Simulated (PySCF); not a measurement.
**SiH3F (SMILES F[SiH3]): levels of theory compared**

We compute a comparison of 6 runs (HF/STO-3G, B3LYP/6-31G*, BHLYP/def2-TZVPP, CAM-B3LYP/def2-TZVPP, PBE/def2-TZVPP, CCSD(T)/def2-TZVPP) of SiH3F. 

The results are computed with PySCF 2.14.0.

## (1) The molecule

SiH3F: 5 atoms, total charge 0, spin state singlet. As SMILES, `F[SiH3]`. The shape is that of a PBE0-D4/def2-TZVP optimisation.

Bond lengths: F1–Si2 1.600 Å, Si2–H3 1.482 Å, Si2–H4 1.482 Å, Si2–H5 1.482 Å. Angles: F1–Si2–H3 108.3°, F1–Si2–H4 108.3°, F1–Si2–H5 108.3°, H3–Si2–H4 110.6°, H3–Si2–H5 110.6°, H4–Si2–H5 110.6°.

## (2) The energy at HF/STO-3G (run 1)

input.py

```python
from pyscf import gto, scf

mol = gto.Mole()
mol.atom = '''
F     -1.274600     0.162800     0.858000
Si     0.043300    -0.019300    -0.030700
H     -0.367800    -0.192600    -1.443700
H      0.768600    -1.217900     0.451600
H      0.880500     1.193400     0.123400
'''
mol.basis = 'sto-3g'
mol.spin = 0
mol.max_memory = 1860
mol.verbose = 3
mol.build()

myscf = scf.RHF(mol)
myscf.conv_tol = 1e-10
myscf.kernel()
if not myscf.converged:
    myscf = myscf.newton().run(myscf.mo_coeff, myscf.mo_occ)

e_final = myscf.e_tot
print('E = %.10f Eh' % e_final)
```

Launch:

```bash
OMP_NUM_THREADS=1 python input.py
```

Output:

```text
converged SCF energy = -385.385473818315
E = -385.3854738183 Eh
```

It took 1.2 s on 1 thread of Intel Xeon at 2.70GHz, shared host; peak memory 0.1 GiB.

## (3) The energy at B3LYP/6-31G(d) (spherical functions) (run 2)

mol.xyz

```xyz
5

F     -1.274600     0.162800     0.858000
Si     0.043300    -0.019300    -0.030700
H     -0.367800    -0.192600    -1.443700
H      0.768600    -1.217900     0.451600
H      0.880500     1.193400     0.123400
```

calc.py

```python
from pyscf import gto, dft

mol = gto.Mole()
mol.atom = 'mol.xyz'
mol.verbose = 3
mol.max_memory = 1860
mol.basis = '6-31g*'
mol.build()

calc0 = dft.RKS(mol)
calc0.xc = 'b3lyp'
calc0.conv_tol = 1e-10
calc0.grids.level = 5
calc0.kernel()
if not calc0.converged:
    calc0 = calc0.newton().run(calc0.mo_coeff, calc0.mo_occ)

energy = calc0.e_tot
print('E = %.10f Eh' % energy)
```

Launch:

```bash
OMP_NUM_THREADS=1 python calc.py
```

Output:

```text
converged SCF energy = -391.177375196875
E = -391.1773751969 Eh
```

Run time: 6.6 s. Hardware: 1 thread of Intel Xeon at 2.70GHz, shared host; peak memory 0.24 GiB.

Runs 3 to 5 aren't shown in full; the table further down has their settings and results.

## (4) A single-point energy at CCSD(T)/def2-TZVPP (run 6)

input.xyz

```xyz
5
FH3Si
F     -1.274600     0.162800     0.858000
Si     0.043300    -0.019300    -0.030700
H     -0.367800    -0.192600    -1.443700
H      0.768600    -1.217900     0.451600
H      0.880500     1.193400     0.123400
```

calc.py

```python
# F[SiH3]
from pyscf import gto, scf, cc

mol = gto.M(
    atom='input.xyz',
    max_memory=1860,
    verbose=4,
    basis='def2-tzvpp',
    charge=0,
)

mf = scf.RHF(mol)
mf.conv_tol = 1e-10
mf.kernel()
if not mf.converged:
    mf = mf.newton().run(mf.mo_coeff, mf.mo_occ)

mycc = cc.CCSD(mf, frozen=6)
mycc.kernel()
e_t = mycc.ccsd_t()
e_final = mycc.e_tot + e_t
print('E(%s) = %.9f' % ('CCSD(T)', e_final))
```

Launch:

```bash
OMP_NUM_THREADS=1 python calc.py
```

Output:

```text
PySCF version 2.14.0

[INPUT] num. atoms = 5
[INPUT] num. electrons = 26
[INPUT] charge = 0
[INPUT] spin (= nelec alpha-beta = 2S) = 0
[INPUT] symmetry False subgroup None
[INPUT] Mole.unit = angstrom
[INPUT] Symbol           X                Y                Z      unit          X                Y                Z       unit  Magmom
[INPUT]  1 F     -1.274600000000   0.162800000000   0.858000000000 AA   -2.408644918371   0.307647413079   1.621385014877 Bohr   0.0
[INPUT]  2 Si     0.043300000000  -0.019300000000  -0.030700000000 AA    0.081825141194  -0.036471714204  -0.058014592024 Bohr   0.0
[INPUT]  3 H     -0.367800000000  -0.192600000000  -1.443700000000 AA   -0.695041268615  -0.363961251591  -2.728197606035 Bohr   0.0
[INPUT]  4 H      0.768600000000  -1.217900000000   0.451600000000 AA    1.452443499341  -2.301497447108   0.853400317854 Bohr   0.0
[INPUT]  5 H      0.880500000000   1.193400000000   0.123400000000 AA    1.663903852680   2.255199157056   0.233192203771 Bohr   0.0

[... 44 lines left out ...]
converged SCF energy = -390.2321123181
[... 12 lines left out ...]
Init t2, MP2 energy = -390.614676012248  E_corr(MP2) -0.382563694147735
[... 12 lines left out ...]
CCSD converged
[... 2 lines left out ...]
E(CCSD(T)) = -390.646954018
```

It took 44 s on 1 thread of Intel Xeon at 2.70GHz, shared host; peak memory 0.92 GiB.

## (5) Overview of the runs

| run | level | integration grid | frozen core orbitals | energy (Eh) | dipole moment (D) of the reference | HOMO energy (eV) | LUMO energy (eV) | wall time |
| --- | --- | --- | --- | --- | --- | --- | --- | --- |
| 1 | HF/STO-3G | – | – | -385.385474 | 1.04 | -10.43 | 13.48 | 1.2 s |
| 2 | B3LYP/6-31G* (spherical functions) | 5 | – | -391.177375 | 1.28 | -9.37 | 0.13 | 6.6 s |
| 3 | BHLYP/def2-TZVPP | 5 | – | -391.209837 | 1.37 | -11.18 | 0.70 | 14 s |
| 4 | CAM-B3LYP/def2-TZVPP | 5 | – | -391.228539 | 1.31 | -11.24 | 0.82 | 25 s |
| 5 | PBE/def2-TZVPP | 5 | – | -390.985859 | 1.17 | -8.30 | -1.02 | 14 s |
| 6 | CCSD(T)/def2-TZVPP | – | 6 | -390.646954 | 1.44 | -13.36 | 2.91 | 44 s |

## (6) Outcome

```
                                          quantity          value
                               run 6: total energy  -390.64695 Eh
       run 6: dipole moment (Hartree–Fock density)         1.44 D
        run 6: HOMO energy (Hartree–Fock orbitals)      -13.36 eV
        run 6: LUMO energy (Hartree–Fock orbitals)        2.91 eV
      run 6: HOMO–LUMO gap (Hartree–Fock orbitals)       16.27 eV
run 6: correlation energy (6 core orbitals frozen)     -414.8 mEh
                             run 6: (T) correction     -10.32 mEh
                              run 6: T1 diagnostic          0.011
```

Among the runs that give it from their own density at one geometry, the dipole moment runs from 1.04 D (HF/STO-3G) to 1.37 D (BHLYP/def2-TZVPP). The two ends differ in method and basis. Among the like runs compared (one geometry, species and surroundings), the HOMO–LUMO gap runs from 7.28 eV (PBE/def2-TZVPP) to 23.91 eV (HF/STO-3G). Totals of different functionals can't be ranked against each other. In run 1 the basis is minimal, so dipoles, gaps and forces are rough. All runs together took 1.7 min, the longest 44 s.
